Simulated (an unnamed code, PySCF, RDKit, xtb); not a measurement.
**Solving SiPH, step by step**

Task: start from the formula SiPH, draw up candidate structures, narrow them down in stages, and characterise the one that lies lowest at 298.15 K.

The funnel: GFN2-xTB relaxations, single points with a density functional, relaxations at PBE0-D3(BJ)/pcseg-1, harmonic vibrations, and a last energy at a higher level. All values are calculated.

6 further runs of the same task are left out: 6 set aside as unsound or not needed.

## 1. Possible bonding patterns

A program enumerates the bonding patterns with one Lewis structure each (two rings at most, one unusual centre or charged pair), with their diastereomers. O–O, O–halogen and N–halogen bonds and N–N–N chains are not drawn. That gives 3 candidates.

```tsv
label	SMILES	spin
c099	[SiH]#P	singlet
c556	[Si]=P	triplet
c701	[Si]=P	singlet
```

Candidates are built by distance geometry, with a force field where one applies, in up to four conformers (letters a to d). 2 starts with atoms placed at random are added, to find patterns that the rules miss.

## 2. Cheap relaxation of all starts

All 6 starts are relaxed the same way. One of them, c099a (enumerated, embedded by distance geometry and UFF), in full:

Contents of start.xyz:

```xyz
3
c099a
P     -1.822305     0.859870    -2.184294
Si    -2.119559     0.302902    -0.448538
H     -2.330413    -0.133595     0.962012
```

Launch:

```bash
$ xtb start.xyz --gfn 2 --opt
```

The log of the run, shortened:

```text
* xtb version 6.7.1
[...]
          :  # basis functions                  21          :
[...]
          :  # electrons                        10          :
[...]
          :  Hamiltonian                  GFN2-xTB          :
[...]
          :  net charge                          0          :
          :  unpaired electrons                  0          :
[...]
   *** convergence criteria satisfied after 13 iterations ***
[...]
   *** GEOMETRY OPTIMIZATION CONVERGED AFTER 8 ITERATIONS ***
[...]
   *** convergence criteria satisfied after 3 iterations ***
[...]
         ::                     SUMMARY                     ::
         :::::::::::::::::::::::::::::::::::::::::::::::::::::
         :: total energy              -4.694724119059 Eh    ::
         :: gradient norm              0.000154763124 Eh/a0 ::
         :: HOMO-LUMO gap              2.398674601003 eV    ::
         ::.................................................::
         :: SCC energy                -4.743854237220 Eh    ::
         :: -> isotropic ES            0.003054737914 Eh    ::
         :: -> anisotropic ES          0.002071394818 Eh    ::
         :: -> anisotropic XC         -0.021071044344 Eh    ::
         :: -> dispersion             -0.001502779419 Eh    ::
         :: repulsion energy           0.049130118161 Eh    ::
         :: add. restraining           0.000000000000 Eh    ::
         :: total charge               0.000000000000 e     ::
         :::::::::::::::::::::::::::::::::::::::::::::::::::::
[...]
         5        2.0000           -0.3174061              -8.6371 (HOMO)
         6                         -0.2292564              -6.2384 (LUMO)
[...]
     #   Z          covCN         q      C6AA      α(0)
     1  15 P        0.938    -0.202   197.934    26.147
     2  14 Si       1.859     0.242   191.688    29.423
     3   1 H        0.921    -0.040     3.866     3.075
[...]
     #   Z sym  total        # sym  WBO       # sym  WBO       # sym  WBO
 ---------------------------------------------------------------------------
     1  15 P    3.017 --     2 Si   2.915     3 H    0.102
     2  14 Si   3.812 --     1 P    2.915     3 H    0.896
     3   1 H    0.998 --     2 Si   0.896     1 P    0.102
 ---------------------------------------------------------------------------
[...]
molecular dipole:
                 x           y           z       tot (Debye)
 q only:       -0.099      -0.194       0.614
   full:       -0.379      -0.740       2.341       6.315
molecular quadrupole (traceless):
[...]
          | TOTAL ENERGY               -4.694724119059 Eh   |
          | GRADIENT NORM               0.000154763124 Eh/α |
          | HOMO-LUMO GAP               2.398674601003 eV   |
           -------------------------------------------------
[...]
```

## 3. The minima found

6 of the 6 relaxations converged; 3 ended on a minimum already found. 3 distinct structures remain:

```tsv
label	start	SMILES after	spin	energy (kcal/mol)
c099a	drawn	[SiH]#P	singlet	0.0
c701a	drawn and random	[Si]=P	singlet	4.5
c556b	drawn	[Si][PH] ‡	triplet	42.4
```

‡ marks the bonded skeleton alone, with all bonds drawn single: no Lewis structure was assigned that passes a check against the bond lengths.

GFN2-xTB has no spin polarisation, so it can't rank spin states and is rough for open shells.

## 4. Second filter: single points

A choice of the minima (the low ones first, few conformers of a pattern, up to a cap) and the lowest that fell apart get a single point at r2SCAN-D4/def2-SVP on the tight-binding geometry, and one at HF/STO-3G for comparison. The lowest singlets are also tried as triplets at the same geometry (label ending in t). The first, c099a:

Contents of input.yaml:

```yaml
crystal:
  periodic: [false, false, false]
  atoms:
    - symbol: P
      position_ang: [-1.812924, 0.884975, -2.271665]
    - symbol: Si
      position_ang: [-2.118668, 0.288455, -0.383969]
    - symbol: H
      position_ang: [-2.340684, -0.144254, 0.984814]
basis:
  gaussian:
    orbitals: def2-SVP
hamiltonian:
  xc: r2scan
  dispersion: d4
magnetization:
  spin_polarized: false
scf:
  lower_state_search: off
output: {orbitals: {seedname: orbitals}}
```

Launch:

```bash
$ dft run input.yaml --threads 1 --pin off --max-ram 2610MiB --events-out events.jsonl --progress --plain --runs-dir runs
```

The log of the run, shortened:

```text
Warning: RAYON_NUM_THREADS=1 ignored (pool sized by the plan → 1); use --threads N
Functional definition: r2SCAN
  name "r2SCAN"
[...]
461 factors; their error is unknown
[...]
mean field -17173.61503589 eV, -631.1187118748 hartree, gradient 4.2e-6 eV, S^2 0.000000; 0 other end points of the search recorded, 0 dependent functions left out
reference -17173.61504254 eV, -631.1187121189 hartree; 15, 15 occupied and 26, 26 virtual orbitals, 461 factors
Total energy: -17173.62733490 eV, -631.1191638549 hartree
Checks for a lower state left out: stability, starts, cluster_reference, orbital_swaps, neighbouring_geometries, increment
```

Wall time 0.5 s (1 thread of Intel Xeon Platinum 8488C (Sapphire Rapids), shared host).

Relative energies in kcal/mol, each column from its lowest structure that stays in one piece:

```tsv
label	SMILES	spin	GFN2-xTB	HF/STO-3G	r2SCAN-D4/def2-SVP
c701a	[Si]=P	singlet	4.5	0.0	0.0
c099a	[SiH]#P	singlet	0.0	28.0	4.9
c556b	[Si][PH] ‡	triplet	42.4	0.2	34.0
c099at	[SiH]#P	triplet	–	–	56.8
```

‡ marks the bonded skeleton alone, with all bonds drawn single: no Lewis structure was assigned that passes a check against the bond lengths.

## 5. Relaxing the best candidates

3 candidates are relaxed at PBE0-D3(BJ)/pcseg-1 (chosen among the lowest in one piece, with other spins of them). The first, c701a:

Contents of input.yaml:

```yaml
crystal:
  periodic: [false, false, false]
  atoms:
    - symbol: P
      position_ang: [-2.281706, -0.052874, 0.152754]
    - symbol: Si
      position_ang: [-2.242482, -0.152212, -1.957140]
    - symbol: H
      position_ang: [-1.774708, 1.251339, 0.105971]
basis:
  gaussian: {orbitals: pcseg-1.json}
hamiltonian: {xc: {name: PBE0}, dispersion: d3bj}
scf: {lower_state_search: off}
relax: {f_tol: 0.003}
```

The basis set pcseg-1 is read from a file made from the Basis Set Exchange's data (not shown).

Launch:

```bash
$ dft run input.yaml --threads 1 --pin off --max-ram 2610MiB --events-out events.jsonl --progress --plain --runs-dir runs
```

The log of the run, shortened:

```text
Warning: RAYON_NUM_THREADS=1 ignored (pool sized by the plan → 1); use --threads N
[...]
Functional definition: PBE0
  name "PBE0"
[...]
406 factors; integrals over basis functions are off by at most 1.1e-4 eV
[...]
mean field -17173.02488541 eV, -631.0970242446 hartree, gradient 6.0e-6 eV, S^2 0.000000; 0 other end points of the search recorded, 0 dependent functions left out
[...]
reference -17173.02490649 eV, -631.0970250192 hartree; 15, 15 occupied and 26, 26 virtual orbitals, 406 factors
relax step   1: F+E_penalty+E_count = -17173.08614543 eV  Δ(F+E_penalty+E_count) = +0.000e0 eV  max|allowed force component| = 9.108e-1 eV/Å  Δτ_max = 0.0000 Å  (15 SCF iters, accepted)
[...]
relax step   6: F+E_penalty+E_count = -17173.26465302 eV  Δ(F+E_penalty+E_count) = -7.118e-4 eV  max|allowed force component| = 4.924e-2 eV/Å  Δτ_max = 0.0208 Å  (19 SCF iters, accepted)
[...]
relax step   7: F+E_penalty+E_count = -17173.26484894 eV  Δ(F+E_penalty+E_count) = -1.959e-4 eV  max|allowed force component| = 2.434e-3 eV/Å  Δτ_max = 0.0064 Å  (15 SCF iters, accepted)
Total energy: -17173.26486973 eV, -631.1058435056 hartree
Atom 0 at    -2.330264    -0.165534     0.286100 Å, force    -0.000588    -0.001659    -0.001482 eV/Å
Atom 1 at    -2.161198     0.077651    -1.746201 Å, force    -0.000357    -0.000776     0.001541 eV/Å
Atom 2 at    -1.807434     1.134136    -0.238314 Å, force     0.000945     0.002434    -0.000058 eV/Å
Dipole moment:     0.014686     0.017136    -0.218503 e Å
Checks for a lower state left out: stability, starts, cluster_reference, orbital_swaps, neighbouring_geometries, increment
```

Wall time 3.6 s (1 thread of Intel Xeon Platinum 8488C (Sapphire Rapids), shared host).

Energy change by step (eV): 0.0000, -0.0535, -0.1465, -0.1382, -0.1778, -0.1785, -0.1787.

After the run. Bond lengths: P1–Si2 2.054 Å, P1–H3 1.496 Å. Angles: Si2–P1–H3 61.4°.

## 6. After refinement

```tsv
label	spin	r2SCAN-D4/def2-SVP (kcal/mol)	PBE0-D3(BJ)/pcseg-1, relaxed (kcal/mol)	time	note
c701a	singlet	0.0	0.0	3.6 s	rearranged to [H]1[Si][P]1 ‡
c099a	singlet	4.9	10.9	1.9 s	
c556b	triplet	34.0	36.6	8.4 s
```

‡ marks the bonded skeleton alone, with all bonds drawn single: no Lewis structure was assigned that passes a check against the bond lengths.

c701a: Bond lengths: P1–Si2 2.054 Å, P1–H3 1.496 Å. Angles: Si2–P1–H3 61.4°.

c099a: Bond lengths: P1–Si2 1.953 Å, Si2–H3 1.487 Å. Angles: P1–Si2–H3 180.0°.

c556b: Bond lengths: P1–Si2 2.285 Å, P1–H3 1.438 Å. Angles: Si2–P1–H3 99.1°.

## 7. Harmonic analysis of the finalists

The lowest few in one piece go on as finalists. Harmonic vibrations at PBE0-D3(BJ)/pcseg-1 test each finalist and give the zero-point energy and the thermal terms. The first, c701a:

Contents of input.yaml:

```yaml
crystal:
  periodic: [false, false, false]
  atoms:
    - symbol: P
      position_ang: [-2.330264, -0.165534, 0.286100]
    - symbol: Si
      position_ang: [-2.161198, 0.077651, -1.746201]
    - symbol: H
      position_ang: [-1.807434, 1.134136, -0.238314]
basis:
  gaussian:
    orbitals: pcseg-1.json
hamiltonian:
  xc: {name: PBE0}
  dispersion: d3bj
scf:
  lower_state_search: "off"
phonons: {}
```

The basis set pcseg-1 is read from a file made from the Basis Set Exchange's data (not shown).

Launch:

```bash
$ dft run input.yaml --threads 1 --pin off --max-ram 2610MiB --events-out events.jsonl --progress --plain --runs-dir runs
```

The log of the run, shortened:

```text
Warning: RAYON_NUM_THREADS=1 ignored (pool sized by the plan → 1); use --threads N
[... 2 set-up lines as earlier in the session ...]
[...]
406 factors; integrals over basis functions are off by at most 3.6e-4 eV
[...]
mean field -17173.20437943 eV, -631.1036205280 hartree, gradient 7.0e-6 eV, S^2 0.000000; 0 other end points of the search recorded, 0 dependent functions left out
[...]
reference -17173.20440021 eV, -631.1036212919 hartree; 15, 15 occupied and 26, 26 virtual orbitals, 406 factors
[...]
406 factors; integrals over basis functions are off by at most 3.7e-4 eV
[...]
mean field -17173.20433541 eV, -631.1036189102 hartree, gradient 2.2e-6 eV, S^2 0.000000; 0 other end points of the search recorded, 0 dependent functions left out
[...]
reference -17173.20435620 eV, -631.1036196742 hartree; 15, 15 occupied and 26, 26 virtual orbitals, 406 factors
[...]
reference -17173.20441429 eV, -631.1036218090 hartree; 15, 15 occupied and 26, 26 virtual orbitals, 406 factors
[...]
406 factors; integrals over basis functions are off by at most 3.6e-4 eV
[...]
mean field -17173.20435760 eV, -631.1036197256 hartree, gradient 1.2e-6 eV, S^2 0.000000; 0 other end points of the search recorded, 0 dependent functions left out
[...]
reference -17173.20437838 eV, -631.1036204895 hartree; 15, 15 occupied and 26, 26 virtual orbitals, 406 factors
Total energy: -17173.26487096 eV, -631.1058435507 hartree
Atom 0 at    -2.330264    -0.165534     0.286100 Å, force    -0.000598    -0.001680    -0.001442 eV/Å
Atom 1 at    -2.161198     0.077651    -1.746201 Å, force    -0.000352    -0.000764     0.001517 eV/Å
Atom 2 at    -1.807434     1.134136    -0.238314 Å, force     0.000950     0.002444    -0.000074 eV/Å
Dipole moment:     0.014686     0.017136    -0.218502 e Å
Vibrations: 652.61 749.66 2065.30 cm⁻¹, zero-point energy 0.214961 eV
Checks for a lower state left out: stability, starts, cluster_reference, orbital_swaps, neighbouring_geometries, increment
```

Wall time 5.7 s (1 thread of Intel Xeon Platinum 8488C (Sapphire Rapids), shared host).

## 8. Thermal terms of the finalists

At 298.15 K and 1 atm, ideal gas, rigid rotor and harmonic oscillator:

```tsv
label	SMILES	spin	point group	lowest mode (cm⁻¹)	zero-point (kcal/mol)	G − E (kcal/mol)
c701a	[H]1[Si][P]1 ‡	singlet	Cs	653	5.0	-10.2
c099a	[SiH]#P	singlet	C∞v	301	5.2	-9.0
c556b	[Si][PH] ‡	triplet	Cs	433	4.9	-11.2
```

‡ marks the bonded skeleton alone, with all bonds drawn single: no Lewis structure was assigned that passes a check against the bond lengths.

## 9. The final energy

Each finalist gets a single point at CCSD(T)/def2-TZVPP.

c701a, CCSD(T)/def2-TZVPP:

Contents of input.yaml:

```yaml
crystal:
  periodic: [false, false, false]
  atoms:
    - {symbol: P, position_ang: [-2.330264, -0.165534, 0.286100]}
    - {symbol: Si, position_ang: [-2.161198, 0.077651, -1.746201]}
    - {symbol: H, position_ang: [-1.807434, 1.134136, -0.238314]}
basis:
  gaussian:
    orbitals: def2-TZVPP
correlation:
  method: ccsd_t
  frozen_orbitals: {Si: 5, H: 0, P: 5}
```

Launch:

```bash
$ dft run input.yaml --threads 1 --pin off --max-ram 2610MiB --events-out events.jsonl --progress --plain --runs-dir runs
```

The log of the run, shortened:

```text
Warning: RAYON_NUM_THREADS=1 ignored (pool sized by the plan → 1); use --threads N
Functional definition: HF
  name "HF"
[...]
574 factors; integrals over basis functions are off by at most 1.2e-3 eV
[...]
mean field -17148.85839129 eV, -630.2089219662 hartree, gradient 6.1e-6 eV, S^2 0.000000; 0 other end points of the search recorded, 0 dependent functions left out; unrestricted orbitals would lower it
10 core orbitals not correlated: weight in the atoms' cores, before any rotation towards them, 1.000 or more for the frozen orbitals, at most 0.000 for the correlated occupied ones
reference -17148.85839129 eV, -630.2089219662 hartree; 5, 5 occupied and 83, 83 virtual orbitals, 574 factors
second order -6.73490648 eV of doubles, -0.00000000 eV of singles
cycle   1  -7.13607053 eV  change   -4.0e-1 eV  update   8.5e-2
[...]
cycle  11  -7.45500631 eV  change   -6.9e-6 eV  update   1.0e-5
perturbative correction -0.46940729 eV, -0.0172503997 hartree
Total energy: -17156.78280489 eV, -630.5001387947 hartree
```

It took 1.9 s on 1 thread of Intel Xeon Platinum 8488C (Sapphire Rapids), shared host.

## 10. c099a at CCSD(T)/def2-TZVPP

Contents of input.yaml:

```yaml
basis:
  gaussian:
    orbitals: def2-TZVPP
crystal:
  periodic: [false, false, false]
  atoms:
    - {symbol: P, position_ang: [0.000000, 0.000000, -1.797640]}
    - {symbol: Si, position_ang: [0.000000, 0.000000, 0.155374]}
    - {symbol: H, position_ang: [0.000000, 0.000000, 1.642266]}
correlation:
  method: ccsd_t
  frozen_orbitals: {Si: 5, H: 0, P: 5}
```

Launch:

```bash
$ dft run input.yaml --threads 1 --pin off --max-ram 2610MiB --events-out events.jsonl --progress --plain --runs-dir runs
```

The log of the run, shortened:

```text
Warning: RAYON_NUM_THREADS=1 ignored (pool sized by the plan → 1); use --threads N
[... 2 set-up lines as earlier in the session ...]
[...]
572 factors; integrals over basis functions are off by at most 9.6e-4 eV
[...]
mean field -17148.15204153 eV, -630.1829640911 hartree, gradient 1.7e-6 eV, S^2 0.000000; 0 other end points of the search recorded, 0 dependent functions left out; unrestricted orbitals would lower it
10 core orbitals not correlated: weight in the atoms' cores, before any rotation towards them, 1.000 or more for the frozen orbitals, at most 0.000 for the correlated occupied ones
reference -17148.15204153 eV, -630.1829640911 hartree; 5, 5 occupied and 83, 83 virtual orbitals, 572 factors
second order -7.07572806 eV of doubles, -0.00000000 eV of singles
cycle   1  -7.23804156 eV  change   -1.6e-1 eV  update   1.0e-1
[...]
cycle  10  -7.62572042 eV  change    3.2e-6 eV  update   5.8e-6
perturbative correction -0.55578378 eV, -0.0204246771 hartree
Total energy: -17156.33354572 eV, -630.4836288246 hartree
```

It took 2.2 s on 1 thread of Intel Xeon Platinum 8488C (Sapphire Rapids), shared host.

For c701a, c099a the log finds that unrestricted Hartree-Fock orbitals lie lower, a sign to watch the closed-shell reference there.

## 11. The ranking

Energies in kcal/mol from c701a; G adds the thermal terms to the CCSD(T)/def2-TZVPP energy.

```tsv
label	SMILES	spin	PBE0-D3(BJ)/pcseg-1	HF/def2-TZVPP	MP2/def2-TZVPP	CCSD(T)/def2-TZVPP	G	share at equilibrium	T1
c701a	[H]1[Si][P]1 ‡	singlet	0.0	0.0	0.0	0.0	0.0	100.0 %	0.019
c099a	[SiH]#P	singlet	10.9	16.3	8.4	10.4	11.5	< 0.1 %	0.023
c556b	[Si][PH] ‡	triplet	36.6	15.8	45.9	41.2	40.2	< 0.1 %	0.029
```

‡ marks the bonded skeleton alone, with all bonds drawn single: no Lewis structure was assigned that passes a check against the bond lengths.

Lowest found: c701a, `[H]1[Si][P]1` ‡, a singlet of point group Cs. Bond lengths: P1–Si2 2.054 Å, P1–H3 1.496 Å. Angles: Si2–P1–H3 61.4°.

```xyz
3

P    -2.3303   -0.1655    0.2861
Si   -2.1612    0.0777   -1.7462
H    -1.8074    1.1341   -0.2383
```

‡ marks the bonded skeleton alone, with all bonds drawn single: no Lewis structure was assigned that passes a check against the bond lengths.

## 12. Density, orbitals and dipole (PBE0/def2-TZVPD)

Contents of input.yaml:

```yaml
crystal:
  periodic: [false, false, false]
  atoms:
    - {symbol: P, position_ang: [-2.330264, -0.165534, 0.286100]}
    - {symbol: Si, position_ang: [-2.161198, 0.077651, -1.746201]}
    - {symbol: H, position_ang: [-1.807434, 1.134136, -0.238314]}
basis:
  gaussian: {orbitals: def2-TZVPD}
hamiltonian: {xc: {name: PBE0}}
output: {forces: true, orbitals: {seedname: orbitals}}
```

Launch:

```bash
$ dft run input.yaml --threads 1 --pin off --max-ram 2610MiB --events-out events.jsonl --progress --plain --runs-dir runs
```

The log of the run, shortened:

```text
Warning: RAYON_NUM_THREADS=1 ignored (pool sized by the plan → 1); use --threads N
[... 2 set-up lines as earlier in the session ...]
[...]
639 factors; their error is unknown
[...]
mean field -17174.56398878 eV, -631.1535852501 hartree, gradient 2.7e-5 eV, S^2 0.000000; 0 other end points of the search recorded, 0 dependent functions left out
[...]
reference -17174.56401290 eV, -631.1535861366 hartree; 15, 15 occupied and 80, 80 virtual orbitals, 639 factors
Total energy: -17174.56401290 eV, -631.1535861366 hartree
Atom 0 at    -2.330264    -0.165534     0.286100 Å, force     0.042926     0.090887    -0.209480 eV/Å
Atom 1 at    -2.161198     0.077651    -1.746201 Å, force    -0.004239     0.010724     0.227886 eV/Å
Atom 2 at    -1.807434     1.134136    -0.238314 Å, force    -0.038688    -0.101610    -0.018406 eV/Å
Dipole moment:     0.004733    -0.006698    -0.198970 e Å
```

Wall time 1.2 s (1 thread of Intel Xeon Platinum 8488C (Sapphire Rapids), shared host).

## 13. Frequencies after a tight-binding relaxation (GFN2-xTB)

Contents of start.xyz:

```xyz
3
c701a
P     -2.330264    -0.165534     0.286100
Si    -2.161198     0.077651    -1.746201
H     -1.807434     1.134136    -0.238314
```

Launch:

```bash
$ xtb start.xyz --gfn 2 --ohess tight
```

The log of the run, shortened:

```text
* xtb version 6.7.1
[...]
          :  # basis functions                  21          :
[...]
          :  # electrons                        10          :
[...]
          :  Hamiltonian                  GFN2-xTB          :
[...]
          :  net charge                          0          :
          :  unpaired electrons                  0          :
[...]
   *** convergence criteria satisfied after 15 iterations ***
[...]
   *** GEOMETRY OPTIMIZATION CONVERGED AFTER 8 ITERATIONS ***
[...]
   *** convergence criteria satisfied after 3 iterations ***
[...]
         ::                     SUMMARY                     ::
         :::::::::::::::::::::::::::::::::::::::::::::::::::::
         :: total energy              -4.687504948159 Eh    ::
         :: gradient norm              0.000027869142 Eh/a0 ::
         :: HOMO-LUMO gap              1.643271230005 eV    ::
         ::.................................................::
         :: SCC energy                -4.714396461032 Eh    ::
         :: -> isotropic ES            0.007083713299 Eh    ::
         :: -> anisotropic ES          0.001829228676 Eh    ::
         :: -> anisotropic XC         -0.011842484788 Eh    ::
         :: -> dispersion             -0.001626712805 Eh    ::
         :: repulsion energy           0.026891512872 Eh    ::
         :: add. restraining           0.000000000000 Eh    ::
         :: total charge              -0.000000000000 e     ::
         :::::::::::::::::::::::::::::::::::::::::::::::::::::
[...]
         5        2.0000           -0.3273344              -8.9072 (HOMO)
         6                         -0.2669451              -7.2639 (LUMO)
[...]
     #   Z          covCN         q      C6AA      α(0)
     1  15 P        1.913    -0.364   198.790    26.636
     2  14 Si       0.936     0.378   223.864    32.511
     3   1 H        0.977    -0.014     3.308     2.842
[...]
molecular dipole:
                 x           y           z       tot (Debye)
 q only:        0.016      -0.102      -1.506
   full:        0.087       0.087      -1.452       3.705
molecular quadrupole (traceless):
[...]
          | TOTAL ENERGY               -4.687504948156 Eh   |
          | TOTAL ENTHALPY             -4.675561325102 Eh   |
          | TOTAL FREE ENERGY          -4.703859629671 Eh   |
          | GRADIENT NORM               0.000028050299 Eh/α |
[...]
```

(Part 1 of 2 ends here.)
